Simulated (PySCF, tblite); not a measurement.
**3-hydroxypropionitrile (C₃H₅NO): isotopologues and vibrational averages**

Aim: rotational constants, zero-point energies and shieldings of isotopologues of 3-hydroxypropionitrile (C₃H₅NO) (`N#CCCO`).

Programs: PySCF 2.14.0 with density-fitted response routines of our own, and tblite 0.8.0. All values are computed, except where a source is named. Atoms count from 0 throughout.

## 1. The starting structure

10 atoms, charge 0, multiplicity 1; geometry from: force field or distance geometry start.

Bonds of the start (Å): C1–C2 1.53, C2–C3 1.47, C2–H5 1.09, C2–H6 1.13, C3–H7 1.15, C3–H8 1.09, C3–O4 1.39, N0–C1 1.12, O4–H9 0.98.

## 2. GFN2-xTB relaxation, lowest of a short conformer search

The job: settings as JSON, then the geometry in Å.

```
{"job": {"xc": "GFN2-xTB", "basis": "xTB", "kind": "relax"}, "charge": 0, "multiplicity": 1}
N     -2.778900    -0.403100    -0.485100
C     -1.794800     0.065400    -0.219800
C     -0.427500     0.603700     0.213100
C      0.619500    -0.321000    -0.251400
O      1.876400     0.122100     0.143200
H     -0.474500     0.811700     1.285000
H     -0.304000     1.565500    -0.368000
H      0.419400    -1.278900     0.346700
H      0.571800    -0.530700    -1.319500
H      2.328300    -0.616200     0.605800
```

Launch:

```sh
> OMP_NUM_THREADS=1 python ens_run.py task.json out
```

One launch serves the whole session.

Standard output:

```text
step      E/eV     max force
  0    -432.39030    4.934
  1    -432.31736    8.890
  2    -432.72167    0.914
  3    -432.74975    0.445
  4    -432.76295    0.350
  5    -432.78029    0.225
  6    -432.78406    0.187
  7    -432.78894    0.140
  8    -432.79070    0.112
  9    -432.79222    0.127
 10    -432.79313    0.099
 11    -432.79399    0.076
 12    -432.79483    0.082
 13    -432.79595    0.091
 14    -432.79748    0.138
 15    -432.79942    0.161
 16    -432.80119    0.131
 17    -432.80272    0.117
 18    -432.80448    0.123
 19    -432.80664    0.178
 20    -432.80892    0.197
 21    -432.81077    0.196
 22    -432.81242    0.338
 23    -432.81498    0.150
 24    -432.81718    0.115
 25    -432.82002    0.104
 26    -432.82166    0.113
 27    -432.82291    0.114
 28    -432.82399    0.097
 29    -432.82522    0.156
 30    -432.82617    0.103
 31    -432.82761    0.109
 32    -432.82863    0.163
 33    -432.83085    0.222
 34    -432.83250    0.165
 35    -432.83402    0.097
 36    -432.83492    0.112
 37    -432.83533    0.099
 38    -432.83586    0.085
 39    -432.83605    0.047
 40    -432.83614    0.019
 41    -432.83617    0.026
 42    -432.83622    0.034
 43    -432.83626    0.032
 44    -432.83630    0.017
 45    -432.83633    0.020
 46    -432.83638    0.034
 47    -432.83646    0.049
 48    -432.83659    0.054
 49    -432.83673    0.047
 50    -432.83685    0.037
 51    -432.83697    0.027
 52    -432.83710    0.030
 53    -432.83727    0.028
 54    -432.83745    0.036
 55    -432.83760    0.039
 56    -432.83774    0.039
 57    -432.83791    0.050
 58    -432.83813    0.052
 59    -432.83829    0.040
 60    -432.83837    0.023
 61    -432.83840    0.015
 62    -432.83842    0.012
 63    -432.83843    0.005
 64    -432.83843    0.005
 65    -432.83843    0.006
 66    -432.83844    0.009
 67    -432.83844    0.005
 68    -432.83844    0.008
 69    -432.83844    0.007
 70    -432.83844    0.002
```

The energy fell by 0.448 eV, and the atoms moved 0.20 Å (root mean square).

## 3. Tight optimisation and Hessian

The job: settings as JSON, then the geometry in Å.

```
{"job": {"xc": "PBE0", "basis": "pcSseg-1", "grid": 2, "temperatures": [100, 700], "kind": "geom"}, "charge": 0, "multiplicity": 1}
N     -2.804481    -0.285407    -0.592729
C     -1.791023     0.111594    -0.244363
C     -0.508897     0.598169     0.189337
C      0.599927    -0.418388    -0.103913
O      1.810796     0.139097     0.351227
H     -0.541287     0.796179     1.263868
H     -0.283991     1.535591    -0.325946
H      0.382421    -1.362961     0.415645
H      0.641328    -0.619100    -1.184409
H      2.530737    -0.476157     0.181396
```

Standard output:

```text
step   0  E = -6720.2522176 eV  max force = 1.11132
step   1  E = -6720.2703727 eV  max force = 0.06541
step   2  E = -6720.2706102 eV  max force = 0.00638
step   3  E = -6720.2706120 eV  max force = 0.00061
step   4  E = -6720.2706120 eV  max force = 0.00061
step   5  E = -6720.2706121 eV  max force = 0.00018
harmonic wavenumbers (cm-1): 107.8 169.5 265.9 395.1 396.9 539.8 803.1 965.5 1035.5 1089.4 1124.2 1227.0 1242.5 1312.1 1327.2 1461.2 1462.5 1526.1 2389.1 3014.4 3056.0 3073.0 3124.5 3852.6
```

It took 11 min on 1 thread of Intel Xeon Platinum 8259CL at 2.50GHz, shared host; peak memory 0.59 GiB.

## 4. Displacements along the modes, parent

The job: settings as JSON, then the geometry in Å.

```
{"job": {"xc": "PBE0", "basis": "pcSseg-1", "grid": 2, "temperatures": [100, 700], "kind": "vib", "mass_numbers": [14, 12, 12, 12, 16, 1, 1, 1, 1, 1]}, "charge": 0, "multiplicity": 1}
N     -2.833193    -0.271390    -0.591285
C     -1.804347     0.115765    -0.244610
C     -0.496508     0.580939     0.183490
C      0.607335    -0.426460    -0.106327
O      1.799074     0.157973     0.357903
H     -0.523506     0.791290     1.259449
H     -0.267442     1.526754    -0.322098
H      0.384872    -1.373246     0.409124
H      0.642888    -0.631248    -1.187247
H      2.526357    -0.451760     0.191714
```

Standard output:

```text
mode    cm-1    km/mol   phi_rrr   E(+)/cm-1  E(-)/cm-1
  1    107.76    16.24       0.3      21.89      21.70
  2    169.50    11.55       5.5      31.95      31.45
  3    265.87   133.35       7.6     159.30     158.60
  4    395.12    10.36      23.9      72.14      70.45
  5    396.88     0.91      -3.0      72.80      72.78
  6    539.81     0.01      -5.2      97.21      97.60
  7    803.07     0.56      -0.6     146.05     146.04
  8    965.54    20.89     141.2     179.02     168.83
  9   1035.54    20.34     187.6     193.48     180.05
 10   1089.41     2.21      -0.3     196.47     196.23
 11   1124.17    81.45    -393.2     188.88     217.17
 12   1227.01     1.01       0.1     221.21     221.07
 13   1242.50    45.13     -37.0     223.20     225.86
 14   1312.13     0.07       0.3     236.49     236.33
 15   1327.18    20.01     -20.2     238.60     240.07
 16   1461.16     5.31      10.5     263.50     262.81
 17   1462.52    13.72      47.9     265.11     261.63
 18   1526.12     2.45     111.3     278.87     270.86
 19   2389.09    11.40     610.3     452.87     408.95
 20   3014.43    36.89    1334.0     593.24     497.33
 21   3055.99    35.70     -13.5     552.43     553.49
 22   3073.00     1.77    1321.3     603.25     508.25
 23   3124.54     1.61      -5.4     564.94     565.41
 24   3852.58    66.78    2619.4     795.91     608.05
```

Run time: 13 min. Hardware: 1 thread of Intel Xeon Platinum 8259CL at 2.50GHz, shared host; peak memory 0.58 GiB.

## 5. Displacements along the modes, 2H at atom 5

Changed since step 4:

```diff
@@ -1,2 +1,2 @@
-{"job": {"xc": "PBE0", "basis": "pcSseg-1", "grid": 2, "temperatures": [100, 700], "kind": "vib", "mass_numbers": [14, 12, 12, 12, 16, 1, 1, 1, 1, 1]}, "charge": 0, "multiplicity": 1}
+{"job": {"xc": "PBE0", "basis": "pcSseg-1", "grid": 2, "temperatures": [100, 700], "kind": "vib", "mass_numbers": [14, 12, 12, 12, 16, 2, 1, 1, 1, 1]}, "charge": 0, "multiplicity": 1}
 N     -2.833193    -0.271390    -0.591285
```

Standard output:

```text
mode    cm-1    km/mol   phi_rrr   E(+)/cm-1  E(-)/cm-1
  1    106.79    16.21       0.3      21.91      21.66
  2    168.32    11.41       5.3      31.69      31.24
  3    265.13   131.88       7.9     159.55     158.84
  4    375.79     2.88      -2.2      68.57      68.90
  5    389.79     8.71     -17.3      69.73      71.02
  6    538.14     0.01       4.8      97.27      96.92
  7    718.33     1.00      25.3     131.13     129.33
  8    859.89     0.22      57.5     156.98     152.77
  9    980.82    40.32     -94.3     173.37     180.12
 10   1042.75     2.62     -16.7     187.14     188.45
 11   1114.47    41.71     244.8     209.68     192.16
 12   1148.32    34.80     -58.1     204.65     209.03
 13   1240.26    35.67      22.5     224.68     223.12
 14   1262.50    18.52      -5.9     227.39     227.79
 15   1314.04    18.17     -21.8     236.19     237.83
 16   1319.72     5.99       4.5     237.99     237.80
 17   1458.70     7.93     -28.4     261.79     263.90
 18   1525.95     2.20     111.1     278.84     270.84
 19   2274.73     0.33   -1223.0     368.56     456.35
 20   2389.07    11.42    -609.1     408.99     452.82
 21   3014.59    37.52    1339.6     593.48     497.17
 22   3056.35    35.54     -20.5     552.29     553.67
 23   3100.45     2.44   -1839.1     497.33     629.37
 24   3852.58    66.78    2619.5     795.91     608.05
```

It took 8.7 min on 1 thread of Intel Xeon Platinum 8259CL at 2.50GHz, shared host; peak memory 0.59 GiB.

## 6. Vibrational averages by isotopologue

The job: settings as JSON, then the geometry in Å.

```
{"job": {"xc": "PBE0", "basis": "pcSseg-1", "grid": 2, "temperatures": [100, 700], "kind": "iso"}, "charge": 0, "multiplicity": 1}
N     -2.833193    -0.271390    -0.591285
C     -1.804347     0.115765    -0.244610
C     -0.496508     0.580939     0.183490
C      0.607335    -0.426460    -0.106327
O      1.799074     0.157973     0.357903
H     -0.523506     0.791290     1.259449
H     -0.267442     1.526754    -0.322098
H      0.384872    -1.373246     0.409124
H      0.642888    -0.631248    -1.187247
H      2.526357    -0.451760     0.191714
```

Standard output:

```text
parent
  Be/MHz 27449.994 2340.944 2216.814
  B0/MHz 27134.863 2328.975 2205.258
  ZPE/cm-1 17480.5
  <sigma>(0 K)/ppm -44.704 62.295 160.946 117.771 287.951 28.358 28.359 26.861 26.862 30.161
2H at atom 5
  Be/MHz 24393.426 2333.436 2200.957
  B0/MHz 24125.533 2321.573 2189.492
  ZPE/cm-1 16758.7
  <sigma>(0 K)/ppm -44.733 62.289 161.196 117.845 288.042 28.497 28.373 26.865 26.867 30.162
```

Rotational constants (MHz) at equilibrium and in the ground state:

| isotopologue | Be | B0 | zero-point change (cm⁻¹) |
| --- | --- | --- | --- |
| parent | 27450.0, 2340.9, 2216.8 | 27134.9, 2329.0, 2205.3 | 0.0 |
| 2H at atom 5 | 24393.4, 2333.4, 2201.0 | 24125.5, 2321.6, 2189.5 | -721.7 |

Shieldings of the first species (ppm): at equilibrium, the vibrational parts at 0 K, and the averages:

| atom | equilibrium | anharmonic | harmonic | 0 K | 100 K | 700 K |
| --- | --- | --- | --- | --- | --- | --- |
| N0 | -39.00 | 0.73 | -6.43 | -44.70 | -44.78 | -49.57 |
| C1 | 63.68 | 0.53 | -1.92 | 62.29 | 62.26 | 61.39 |
| C2 | 165.26 | -1.12 | -3.20 | 160.95 | 160.91 | 159.38 |
| C3 | 122.76 | -1.22 | -3.77 | 117.77 | 117.73 | 116.81 |
| O4 | 304.44 | 6.06 | -22.55 | 287.95 | 287.87 | 285.76 |
| H5 | 29.05 | -0.19 | -0.50 | 28.36 | 28.36 | 28.24 |
| H6 | 29.05 | -0.19 | -0.50 | 28.36 | 28.36 | 28.24 |
| H7 | 27.57 | -0.17 | -0.55 | 26.86 | 26.86 | 26.74 |
| H8 | 27.57 | -0.16 | -0.55 | 26.86 | 26.86 | 26.74 |
| H9 | 30.94 | 0.68 | -1.46 | 30.16 | 30.16 | 29.72 |

Isotope effects on the shieldings at 0 K (ppb; positive means more shielded):

| atom | 2H at atom 5 |
| --- | --- |
| N0 | -29 |
| C1 | -5 |
| C2 | 250 |
| C3 | 74 |
| O4 | 91 |
| H5 | 139 |
| H6 | 14 |
| H7 | 4 |
| H8 | 6 |
| H9 | 2 |

## 7. Tight optimisation and Hessian, xc PBE; basis cc-pVDZ

The job: settings as JSON, then the geometry in Å.

```
{"job": {"xc": "PBE", "basis": "cc-pVDZ", "grid": 2, "temperatures": [100, 700], "j": false, "kind": "geom"}, "charge": 0, "multiplicity": 1}
N     -2.804481    -0.285407    -0.592729
C     -1.791023     0.111594    -0.244363
C     -0.508897     0.598169     0.189337
C      0.599927    -0.418388    -0.103913
O      1.810796     0.139097     0.351227
H     -0.541287     0.796179     1.263868
H     -0.283991     1.535591    -0.325946
H      0.382421    -1.362961     0.415645
H      0.641328    -0.619100    -1.184409
H      2.530737    -0.476157     0.181396
```

Standard output:

```text
step   0  E = -6720.8181221 eV  max force = 3.46787
step   1  E = -6720.9261878 eV  max force = 0.18734
step   2  E = -6720.9268655 eV  max force = 0.01381
step   3  E = -6720.9268738 eV  max force = 0.00175
step   4  E = -6720.9268739 eV  max force = 0.00037
step   5  E = -6720.9268739 eV  max force = 0.00037
step   6  E = -6720.9268739 eV  max force = 0.00019
harmonic wavenumbers (cm-1): 104.0 162.3 252.9 378.1 381.6 517.4 772.1 939.5 1002.5 1037.9 1065.3 1166.3 1200.3 1250.1 1272.8 1393.0 1401.6 1453.7 2280.5 2905.3 2940.1 2984.4 3033.0 3682.5
```

It took 10 min on 1 thread of Intel Xeon Platinum 8259CL at 2.50GHz, shared host; peak memory 0.5 GiB.

## 8. Displacements along the modes, xc PBE; basis cc-pVDZ; parent

The job: settings as JSON, then the geometry in Å.

```
{"job": {"xc": "PBE", "basis": "cc-pVDZ", "grid": 2, "temperatures": [100, 700], "j": false, "kind": "vib", "mass_numbers": [14, 12, 12, 12, 16, 1, 1, 1, 1, 1]}, "charge": 0, "multiplicity": 1}
N     -2.860189    -0.281892    -0.600062
C     -1.814145     0.116781    -0.245576
C     -0.499183     0.586110     0.185313
C      0.615537    -0.428567    -0.106122
O      1.814327     0.170168     0.366354
H     -0.522492     0.799594     1.274832
H     -0.263655     1.543616    -0.325427
H      0.382267    -1.389495     0.412295
H      0.643657    -0.638634    -1.202322
H      2.539406    -0.459065     0.190829
```

The job wrote nothing.

Run time: 3.1 min. Hardware: 1 thread of Intel Xeon Platinum 8259CL at 2.50GHz, shared host.

The run was cut off by its time limit and gave no result.

## 9. Vibrational averages by isotopologue, second settings

The job: settings as JSON, then the geometry in Å.

```
{"job": {"xc": "PBE", "basis": "cc-pVDZ", "grid": 2, "temperatures": [100, 700], "j": false, "kind": "iso"}, "charge": 0, "multiplicity": 1}
N     -2.860189    -0.281892    -0.600062
C     -1.814145     0.116781    -0.245576
C     -0.499183     0.586110     0.185313
C      0.615537    -0.428567    -0.106122
O      1.814327     0.170168     0.366354
H     -0.522492     0.799594     1.274832
H     -0.263655     1.543616    -0.325427
H      0.382267    -1.389495     0.412295
H      0.643657    -0.638634    -1.202322
H      2.539406    -0.459065     0.190829
```

Standard output:

```text
isotopologue parent: timeout
time used up before all isotopologues ran
```

Run time: 13 min. Hardware: 1 thread of Intel Xeon Platinum 8259CL at 2.50GHz, shared host. This counts the runs that the step sums up.

The study is incomplete.

## 10. Summary of results

```
                               quantity                        value
                            point group                           Cs
                B0 of the first species  27134.9, 2329.0, 2205.3 MHz
                      zero-point energy                   17480 cm⁻¹
             zero-point change of σ(O4)                   -16.49 ppm
stages that failed or stayed incomplete                            2
```

What this shows: Zero-point motion changes the shielding of O4 most, by -16.49 ppm. The largest secondary isotope effect is 250 ppb on C2, 1 bond from the change (2H at atom 5). The job flags a low mode; perturbation theory is less sure for low modes. Internal rotors are held in one well.
